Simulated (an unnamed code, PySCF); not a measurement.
Species: C$_{4}$H$_{3}$O, charge 0, multiplicity 2. It need not be the lowest isomer of its formula. SMILES: [c]1ccco1
Geometry: optimised at B3LYP-D3(BJ)/def2-TZVP (unnamed code).
Markedly spin-contaminated UHF reference, which strains HF, MP2 and, less, CCSD(T): [c]1ccco1.

Wanted: enthalpy of formation at 298 K (from the atomisation energy, B3LYP-D3(BJ)/def2-TZVP harmonic zero-point and thermal terms from PySCF, and the atoms' enthalpies of formation in the G2/97 table; no spin-orbit terms, and no core term in the frozen-core levels), in eV. Valence correlation only, unless marked. UHF or UKS for open shells. No spin-orbit coupling. Non-relativistic. The coupled-cluster limit lacks core correlation, which all-electron functionals hold. Basis-set limits of correlation are two-point, X^-3; Hartree-Fock from the larger set. [CCSD(T)-MP2]/basis is that difference in the basis named.

```
level                                                     program  enthalpy of formation at 298 K (eV)  minus last row
-------------------------------------------------  --------------  -----------------------------------  --------------
BLYP-D3(BJ)/def2-TZVPD                            unnamed + dftd3                                 2.33           -0.45
r2SCAN-D3(BJ)/def2-TZVPD                          unnamed + dftd3                                 2.07           -0.71
B3LYP-D3(BJ)/def2-TZVPD                           unnamed + dftd3                                 2.57           -0.21
B3LYP-D4/def2-TZVPD                               unnamed + dftd4                                 2.59           -0.19
PBE0/6-31G*                                               unnamed                                 1.97           -0.81
BHLYP/def2-TZVPD                                          unnamed                                 4.45            1.67
TPSSh/def2-TZVPD                                            PySCF                                 2.64           -0.14
RI-MP2/cc-pVTZ                                            unnamed                                 2.98            0.20
RI-MP2/CBS(cc-pVTZ,cc-pVQZ)                               unnamed                                 1.94           -0.84
SCS-MP2/6-31G*                                            unnamed                                 5.75            2.97
CCSD/6-31G*                                               unnamed                                 6.17            3.39
CCSD(T)/6-31G*                                            unnamed                                 5.52            2.74
CCSD(T)/cc-pVDZ                                           unnamed                                 5.80            3.02
RI-MP2/CBS(cc-pVTZ,cc-pVQZ)+[CCSD(T)-MP2]/cc-pVDZ         unnamed                                 2.78            0.00
RI-MP2/CBS(cc-pVTZ,cc-pVQZ)+[CCSD(T)-MP2]/cc-pVTZ         unnamed                                 2.78            0.00
```
